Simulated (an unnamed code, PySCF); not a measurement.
Molecule: CHO₂, net charge 0, doublet state. It need not be the lowest isomer of its formula. SMILES: [C]([O])O
Structure (B3LYP-D3(BJ)/def2-TZVP (unnamed code) minimum search):
```
C
O 1 1.1763
O 1 1.3404 2 127.01
H 3 0.9671 1 108.83 2 -180.00
```
Charge 0, spin multiplicity 2.


Property: enthalpy of formation at 298 K (from the atomisation energy, B3LYP-D3(BJ)/def2-TZVP harmonic zero-point and thermal terms from PySCF, and the atoms' enthalpies of formation in the G2/97 table; no spin-orbit terms, and no core term in the frozen-core levels), in eV. Correlated levels leave the core frozen unless marked. UHF or UKS for open shells. No spin-orbit coupling. No relativistic terms. The coupled-cluster limit lacks core correlation, which all-electron functionals hold. CBS(X,Y): correlation extrapolated as X^-3; Hartree-Fock from the larger set.

| level | program | enthalpy of formation at 298 K (eV) | minus last row |
|---|---|---|---|
| HF/6-31G* | unnamed code | 4.95 | 6.81 |
| HF/cc-pVQZ | unnamed code | 4.56 | 6.42 |
| BLYP-D4/def2-TZVPD | unnamed code + dftd4 | -2.41 | -0.55 |
| r2SCANh-D4/def2-TZVPD | unnamed code + dftd4 | -1.85 | 0.01 |
| B2PLYP-D4/def2-TZVPD | unnamed code + dftd4 | -1.83 | 0.03 |
| SCS-MP2/6-31G* | unnamed code | -0.52 | 1.34 |
| CCSD(T)/CBS(cc-pVTZ,cc-pVQZ) | unnamed code | -1.86 | 0.00 |
